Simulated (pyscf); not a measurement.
**Routes from H₃Si–O–SiH•–O–SiH₃ (SMILES [SiH3]O[SiH]O[SiH3]) + F–CH₂–F (SMILES FCF)**

Candidate steps break at most two bonds and form at most two. Each was searched with GFN2-xTB (tblite) first. Single points on ωB97X-D3(BJ)/def2-SVP structures (PySCF, gas phase). Energies: ωB97M-D3(BJ)/def2-TZVP, eV, from the separated reactants, doublet surface; ΔG‡ with ideal gas, 1 atm, RRHO with modes under 100 cm⁻¹ raised to 100, one conformer, R ln 2 for chiral ones without a mode under 150 cm⁻¹.

| products | type | ΔE‡ | ΔE | ΔG‡ 298 K | ΔG‡ 900 K | ν‡ (cm⁻¹) |
|---|---|---|---|---|---|---|
| H₃Si–O–SiH₂–O–SiH₃ + F–CH•–F | hydrogen abstraction | 0.77 | +0.33 | 1.14 | 2.12 | 1393i |
| F–SiH(O–SiH₃)–O–SiH₃ + •H₂C–F | atom transfer | 1.88 | -1.85 | 2.36 | 3.37 | 2402i |

Plain bond fissions and candidates not yet searched are not listed, and one of them may be faster. Each barrier is that of the saddle found; lower ones may exist.
